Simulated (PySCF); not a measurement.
Order these species by their calculated properties.

All species are isolated and taken at one optimised geometry, non-relativistic unless stated; the electronic structure was computed with PySCF and density fitting.

Dipoles, sizes and rotational constants follow the conformer. The torsions of the flexible species, by atom-mapped SMILES:
- `[CH3:1][NH:2][SiH2:3][C@@H:4]([SiH3:5])[CH:6]([F:7])[F:8]`: C1–N2–Si3–C4 -175°, N2–Si3–C4–Si5 164°, Si3–C4–C6–F7 -63°
- `[CH3:1][CH2:2][CH2:3][NH:4][C:5](=[O:6])/[C:7]([Cl:8])=[CH:9]\[Cl:10]`: C1–C2–C3–N4 -179°, C2–C3–N4–C5 111°, C3–N4–C5–O6 4°, N4–C5–C7–Cl8 5°
- `[CH3:1][O+:2]([CH2:3][CH:4]([F:5])[F:6])[CH2:7][C:8]([F:9])([F:10])[F:11]`: C1–O2–C3–C4 -92°, O2–C3–C4–F5 65°, C1–O2–C7–C8 -65°, O2–C7–C8–F9 -50°
- `[CH3:1][N:2]([SiH3:3])[CH2:4][SiH2:5][CH:6]([F:7])[F:8]`: C1–N2–C4–Si5 65°, N2–C4–Si5–C6 173°, C4–Si5–C6–F7 58°
- `[CH3:1][S:2][CH2:3][O:4][C:5](=[S:6])[O:7][SiH3:8]`: C1–S2–C3–O4 -69°, S2–C3–O4–C5 180°, C3–O4–C5–S6 -1°, O4–C5–O7–Si8 0°
- `[CH2:1]=[CH:2][S:3][CH2:4][CH2:5][CH2:6][SiH3:7]`: C1–C2–S3–C4 0°, C2–S3–C4–C5 179°, S3–C4–C5–C6 179°, C4–C5–C6–Si7 -179°
- `[OH:1][CH:2][CH2:3][C:4]1=[CH:5][CH2:6]1`: O1–C2–C3–C4 -75°, C2–C3–C4–C5 -87°, H–O1–C2–C3 -19°
- `[CH3:1][CH:2]([CH3:3])[C-:4]([C:5]#[N:6])[C:7]#[N:8]`: C1–C2–C4–C5 -61°
- `[CH2:1]=[CH:2][P:3]([CH2:4][CH3:5])[N:6]([CH3:7])[CH2:8][CH3:9]`: C1–C2–P3–C4 -150°, C2–P3–C4–C5 170°, C2–P3–N6–C7 -31°, P3–N6–C8–C9 -85°
- `[OH:1][CH2:2][C:3]1[CH2:4][CH2:5]1`: O1–C2–C3–C4 -135°, H–O1–C2–C3 -47°

The conformers of `Cl/C=C1\C[C@@H]2CC[C@H]1C2`, `CC#CP1CCCCC1` and `F[C@@H]1C[SiH2][Si@@](F)(S)C1` aren't listed.

Question: Rank by HOMO–LUMO gap, lowest first (PBE0/pcSseg-1 at GFN2-xTB geometries).
A. `[C@H]12/C(C[C@H](CC1)C2)=C/Cl`
B. `CN[SiH2][C@@H]([SiH3])C(F)F`
C. `C(#CP1CCCCC1)C`
D. `C=[Si]` [singlet]
E. `CCCNC(=O)/C(Cl)=C\Cl`

Answer: D (3.75 eV), E (5.94 eV), C (6.78 eV), A (7.03 eV), B (7.24 eV).

Question: Rank by HOMO energy, lowest first (PBE0/pcSseg-1 at GFN2-xTB geometries).
A. `CC#CP1CCCCC1`
B. `C=[Si]` [singlet]
C. `C[O+](CC(F)F)CC(F)(F)F`
D. `CCCNC(=O)/C(Cl)=C\Cl`

Answer: C (-14.51 eV), D (-7.45 eV), B (-6.46 eV), A (-6.26 eV).

Question: Rank by dipole moment, highest first (PBE0/pcSseg-1 at GFN2-xTB geometries).
A. `C=[Si]` [singlet]
B. `CN[SiH2][C@@H]([SiH3])C(F)F`
C. `CN([SiH3])C[SiH2]C(F)F`
D. `C(=C(\Cl)C(NCCC)=O)/Cl`

Answer: D (3.10 D), C (2.08 D), B (1.34 D), A (0.12 D).

Question: Rank by lowest triplet excitation (Tamm–Dancoff), lowest first (TDA B3LYP/def2-SVPD at GFN2-xTB geometries).
A. `C=CSCCC[SiH3]`
B. `CSCOC(=S)O[SiH3]`
C. `FC1(F)OC=CC(=O)O1`
D. `C1[Si@@](F)([SiH2]C[C@H]1F)S`

Answer: B (3.47 eV), C (3.79 eV), A (3.93 eV), D (4.85 eV).

Question: Rank by lowest singlet excitation, highest first (TDDFT B3LYP/def2-SVPD at GFN2-xTB geometries).
A. `C=CSCCC[SiH3]`
B. `O1C=CC(=O)OC1(F)F`
C. `F[C@@H]1C[SiH2][Si@@](F)(S)C1`
D. `O([SiH3])C(=S)OCSC`

Answer: C (5.28 eV), A (5.15 eV), B (4.94 eV), D (3.78 eV).

Question: Rank by smallest rotational constant, highest first (GFN2-xTB).
A. `CCCNC(=O)/C(Cl)=C\Cl`
B. `C=[Si]` [singlet]
C. `CN[SiH2][C@@H]([SiH3])C(F)F`
D. `N#C[C-](C#N)C(C)C`
E. `C=CP(CC)N(C)CC`
F. `OC[C]1CC1` [radical]
G. `C1(C[CH]O)CC=1` [radical]

Answer: B (14.870 GHz), F (2.875 GHz), G (2.108 GHz), D (1.276 GHz), E (0.833 GHz), C (0.694 GHz), A (0.375 GHz).

Q: By how much do the two ends of that ranking differ?

A: By 14.495 GHz, between `C=[Si]` [singlet state] and `CCCNC(=O)/C(Cl)=C\Cl`.

Cost: 15 timed runs behind this (inputs of 4 to 25 atoms) took 1.9 s to 2 min of wall time each (median 59 s), on one thread of various AMD EPYC, Arm Neoverse and Intel Xeon processors (where recorded). For example: PBE0/pcSseg-1 NMR shielding (9 runs, 4 to 25 atoms), 1.9 s to 2 min each; TDDFT B3LYP/def2-SVPD (4 runs, 11 to 19 atoms), 52 s to 1.7 min each. The times give a sense of scale, and aren't a controlled comparison. Some hosts were shared with other jobs, which can slow a run.
